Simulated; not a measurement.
Reading a saddle point

A first-order saddle point of CH$_{10}$Si$_{2}$, singlet, PBE0-D4/def2-TZVP, with one imaginary mode of 1386i cm⁻¹:

Si1  (-0.201, 0.905, 0.741)
Si2  (1.462, -1.148, 0.259)
H3  (-1.261, 1.987, 0.782)
H4  (-0.441, 0.166, 2.007)
H5  (1.048, 1.689, 0.557)
H6  (-0.222, -0.233, -0.458)
C7  (-1.326, 0.287, -1.017)
H8  (2.324, -0.866, 1.447)
H9  (0.997, -2.566, 0.396)
H10  (2.361, -1.112, -0.939)
H11  (-1.213, -0.534, -1.736)
H12  (-1.248, 1.239, -1.540)
H13  (-2.279, 0.184, -0.499)
(Å)

Program: an electronic-structure code. Basis: def2-TZVPP and def2-QZVPP. Cores are frozen in the correlated methods. Extrapolation: Hartree–Fock as exp(−7.88 √X), correlation as X^−2.97.

Which contacts change along the imaginary mode, and what lies on either side? (Judge from chemistry; the calculation decides.)

Computed: The step is Si₂H₆ ([SiH3][SiH3]) + CH₄ → CH₆Si ([CH3][SiH3]) + SiH₄, with the molecules in contact on both sides. Shortening one way: Si1–C7, Si2–H6; lengthening the same way: Si1–Si2, H6–C7.
```
   pair  one side (Å)  saddle (Å)  other side (Å)
 Si1–C7          4.34        2.18            1.87
 Si2–H6          3.60        2.05            1.49
Si1–Si2          2.34        2.69            4.05
  H6–C7          1.09        1.34            3.60
```

Which side is lower, and how far does the saddle lie above each? (Judge from chemistry; the value comes from the calculation.)

By the calculation: The side with Si1–Si2, H6–C7 short is lower by 0.079 eV; the saddle lies 3.639 eV above it and 3.560 eV above the other (CCSD(T) at an estimated basis limit (MP2 extrapolated from triple and quadruple zeta, plus CCSD(T) − MP2 in triple zeta); electronic energies).

The T1 diagnostic stays at or below 0.012.

Labels in which every atom is bracketed show which atoms are joined, not bond orders.

For scale, one of the runs: CCSD(T)/def2-TZVPP, 255 basis functions, launched by `dft run in.yaml --threads 4 --pin off --events-out ev --progress --plain --max-ram 9574MiB`. Hardware: 4 CPU threads of an AMD EPYC 7R43, shared host. Wall time 66 s; peak host memory 5.3 GiB.
